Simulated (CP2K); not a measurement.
# SO3 (sulfur trioxide) at SVWN5/DZVP-MOLOPT-GTH (core potential, ngrids 5)

What is the energy difference between two shapes of SO3 (sulfur trioxide) at SVWN5/DZVP-MOLOPT-GTH (core potential, ngrids 5)? 

The results are computed with CP2K 2026.2.

2 further runs of the same task are left out: 2 set aside as unsound or not needed. Runs told in other sessions of the task aren't counted.

### 1 The molecule

The species is SO3 (4 atoms), meant as a singlet with charge 0. As SMILES, `O=S(=O)=O`. The shape is that of a PBE0-D4/def2-TZVP optimisation.

Bond lengths: O1–S2 1.419 Å, S2–O3 1.419 Å, S2–O4 1.419 Å. Angles: O1–S2–O3 120.0°, O1–S2–O4 120.0°, O3–S2–O4 120.0°.

### 2 A single-point energy at SVWN5/DZVP-MOLOPT-GTH (core potential, ngrids 5)

molecule.inp

```
&GLOBAL
    PROJECT_NAME molecule
    RUN_TYPE ENERGY
    PRINT_LEVEL MEDIUM
&END

&FORCE_EVAL
    METHOD Quickstep
    &DFT
        BASIS_SET_FILE_NAME BASIS_MOLOPT
        POTENTIAL_FILE_NAME GTH_POTENTIALS
        &QS
            METHOD GAPW_XC
            EPS_DEFAULT 1.0E-10
        &END
        &MGRID
            CUTOFF 280
            REL_CUTOFF 60
            NGRIDS 5
        &END
        &POISSON
            PERIODIC NONE
            POISSON_SOLVER MT
            &MT
                ALPHA 7
                REL_CUTOFF 1.5
            &END
        &END
        &SCF
            SCF_GUESS ATOMIC
            EPS_SCF 1.0E-06
            MAX_SCF 150
            ADDED_MOS 5
            &DIAGONALIZATION
                ALGORITHM STANDARD
            &END
            &MIXING
                METHOD BROYDEN_MIXING
                ALPHA 0.3
                NBUFFER 8
            &END
        &END
        &XC
            &XC_FUNCTIONAL
                &LDA_X
                &END
                &LDA_C_VWN
                &END
            &END
        &END
        &PRINT
            &MOMENTS
                PERIODIC F
                REFERENCE COM
                MAX_MOMENT 1
            &END
            &MO ON
                ENERGIES T
                OCCUPATION_NUMBERS T
                NDIGITS 6
                &EACH
                    QS_SCF 0
                &END
                ADD_LAST NUMERIC
            &END
            &HIRSHFELD OFF
            &END
        &END
    &END
    &SUBSYS
        &CELL
            ABC 10.8 10.1 9.9
            PERIODIC NONE
        &END
        &COORD
            UNIT bohr
            O     -2.1194601    -1.2937254     1.0142538
            S      0.0000189    -0.0000567    -0.0000756
            O      2.4735381    -0.6192255     0.8323488
            O     -0.3540969     1.9130076    -1.8465459
        &END
        &TOPOLOGY
            &CENTER_COORDINATES
            &END
        &END
        &KIND O
            BASIS_SET DZVP-MOLOPT-GTH-q6
            POTENTIAL GTH-PADE-q6
        &END
        &KIND S
            BASIS_SET DZVP-MOLOPT-GTH-q6
            POTENTIAL GTH-PADE-q6
        &END
    &END
&END
```

Command:

```sh
$ OMP_NUM_THREADS=1 cp2k.psmp -i molecule.inp -o molecule.out
```

Output, shortened:

```text
CP2K| version string:                                       CP2K version 2026.2
[...]
 GLOBAL| Method name                                                        CP2K
[...]
 GLOBAL| Run type                                                         ENERGY
[...]
 DFT| Spin restricted Kohn-Sham (RKS) calculation                            RKS
 DFT| Multiplicity                                                             1
[...]
 DFT| Charge                                                                   0
[...]
 FUNCTIONAL| LDA_X:
[...]
 FUNCTIONAL| LDA_C_VWN:
[...]
 QS| Method:                                                             GAPW_XC
[...]
 QS| Density cutoff [a.u.]:                                                140.0
[...]
 QS| Relative density cutoff [a.u.]:                                        30.0
[...]
                             - Atoms:                                          4
[...]
                             - Spherical basis functions:                     52
[...]
 Number of electrons:                                                         24
[...]
     1 NoMix/Diag. 0.30E+00    0.8     0.91626249       -58.4737796124 -5.85E+01
[...]
    38 Broy./Diag. 0.30E+00    0.8     0.00000078       -58.2200287587  2.63E-05
  *** SCF run converged in    38 steps ***
[...]
  Overlap energy of the core charge distribution:               0.00000151690979
  Self energy of the core charge distribution:               -147.21538146514629
  Core Hamiltonian energy:                                     40.79682080284613
  Hartree energy:                                              60.79216644854491
  Exchange-correlation energy:                                -11.70277678825831
[...]
                     Mulliken Population Analysis
 #  Atom  Element  Kind  Atomic population                           Net charge
       1     O        1          6.226507                             -0.226507
       2     S        2          5.320480                              0.679520
       3     O        1          6.226506                             -0.226506
       4     O        1          6.226507                             -0.226507
 # Total charge                             24.000000                 -0.000000
[...]
  Dipole moment [Debye]
    X=  0.5858546E-04 Y= -0.1622812E-03 Z= -0.1606095E-03  Total=      0.0002357
 ENERGY| Total FORCE_EVAL ( QS ) energy [hartree]            -58.220028758732333
[...]
```

It took 33 s on 1 thread of Arm Neoverse V1, shared host; peak memory 1.1 GiB.

### 3 The distorted shape

calc.inp

```
&GLOBAL
 PROJECT_NAME calc
 RUN_TYPE ENERGY
 PRINT_LEVEL MEDIUM
&END
&FORCE_EVAL
 METHOD QS
 &DFT
  BASIS_SET_FILE_NAME BASIS_MOLOPT
  POTENTIAL_FILE_NAME GTH_POTENTIALS
  CHARGE 0
  MULTIPLICITY 1
  &QS
   METHOD GAPW_XC
   EPS_DEFAULT 1.0E-10
  &END
  &MGRID
   CUTOFF 280
   REL_CUTOFF 60
   NGRIDS 5
  &END
  &POISSON
   PERIODIC NONE
   POISSON_SOLVER MT
   &MT
    ALPHA 7
    REL_CUTOFF 1.5
   &END
  &END
  &SCF
   SCF_GUESS ATOMIC
   EPS_SCF 1.0E-06
   MAX_SCF 150
   ADDED_MOS 5
   &DIAGONALIZATION
    ALGORITHM STANDARD
   &END
   &MIXING
    METHOD BROYDEN_MIXING
    ALPHA 0.3
    NBUFFER 8
   &END
  &END
  &XC
   &XC_FUNCTIONAL
    &LDA_X
    &END
    &LDA_C_VWN
    &END
   &END
  &END
  &PRINT
   &MOMENTS
    PERIODIC F
    REFERENCE COM
    MAX_MOMENT 1
   &END
   &MO ON
    ENERGIES T
    OCCUPATION_NUMBERS T
    NDIGITS 6
    &EACH
     QS_SCF 0
    &END
    ADD_LAST NUMERIC
   &END
   &HIRSHFELD OFF
   &END
  &END
 &END
 &SUBSYS
  &CELL
   ABC [angstrom] 10.8 10.1 10
   PERIODIC NONE
  &END
  &COORD
   UNIT bohr
   O     -2.0351141    -1.3312270     0.9973124
   S     -0.1883962     0.0093504    -0.0997568
   O      2.4677574    -0.5619875     0.6876354
   O     -0.2975695     1.9285354    -1.9369183
  &END
  &TOPOLOGY
   &CENTER_COORDINATES
   &END
  &END
  &KIND O
   BASIS_SET DZVP-MOLOPT-GTH-q6
   POTENTIAL GTH-PADE-q6
  &END
  &KIND S
   BASIS_SET DZVP-MOLOPT-GTH-q6
   POTENTIAL GTH-PADE-q6
  &END
 &END
&END
```

Command:

```sh
$ OMP_NUM_THREADS=1 cp2k.psmp -i calc.inp -o calc.out
```

Output, shortened:

```text
CP2K| version string:                                       CP2K version 2026.2
[...]
 GLOBAL| Method name                                                        CP2K
[...]
 GLOBAL| Run type                                                         ENERGY
[...]
 DFT| Spin restricted Kohn-Sham (RKS) calculation                            RKS
 DFT| Multiplicity                                                             1
[...]
 DFT| Charge                                                                   0
[...]
 FUNCTIONAL| LDA_X:
[...]
 FUNCTIONAL| LDA_C_VWN:
[...]
 QS| Method:                                                             GAPW_XC
[...]
 QS| Density cutoff [a.u.]:                                                140.0
[...]
 QS| Relative density cutoff [a.u.]:                                        30.0
[...]
                             - Atoms:                                          4
[...]
                             - Spherical basis functions:                     52
[...]
 Number of electrons:                                                         24
[...]
     1 NoMix/Diag. 0.30E+00    0.8     0.90658176       -58.4678962643 -5.85E+01
[...]
    48 Broy./Diag. 0.30E+00    1.0     0.00000083       -58.1977449810  2.65E-05
  *** SCF run converged in    48 steps ***
[...]
  Overlap energy of the core charge distribution:               0.00000369021257
  Self energy of the core charge distribution:               -147.21538146514629
  Core Hamiltonian energy:                                     40.90972157007690
  Hartree energy:                                              60.72304403103997
  Exchange-correlation energy:                                -11.71814248622496
[...]
                     Mulliken Population Analysis
 #  Atom  Element  Kind  Atomic population                           Net charge
       1     O        1          6.125202                             -0.125202
       2     S        2          5.350901                              0.649099
       3     O        1          6.318480                             -0.318480
       4     O        1          6.205417                             -0.205417
 # Total charge                             24.000000                 -0.000000
[...]
  Dipole moment [Debye]
    X= -0.1119268E+01 Y= -0.2786702E-01 Z= -0.7124239E-01  Total=      1.1218791
 ENERGY| Total FORCE_EVAL ( QS ) energy [hartree]            -58.197744981040216
[...]
```

Run time: 46 s. Hardware: 1 thread of Arm Neoverse V1, shared host; peak memory 1.1 GiB.

### 4 Results

Level: SVWN5/DZVP-MOLOPT-GTH (core potential, ngrids 5).

| quantity | value |
| --- | --- |
| first shape: total energy | -58.22003 Eh |
| first shape: dipole moment | 0.00 D |
| first shape: HOMO energy | -8.38 eV |
| first shape: LUMO energy | -3.80 eV |
| first shape: HOMO–LUMO gap | 4.58 eV |
| distorted shape: total energy | -58.19774 Eh |
| distorted shape: dipole moment | 1.12 D |
| distorted shape: HOMO energy | -7.99 eV |
| distorted shape: LUMO energy | -3.81 eV |
| distorted shape: HOMO–LUMO gap | 4.18 eV |
| energy change with the atoms displaced | 0.606 eV |

In words: With the atoms displaced the energy rises by 0.61 eV (14.0 kcal/mol). The first shape isn't relaxed at this level, so the change isn't measured from a minimum.
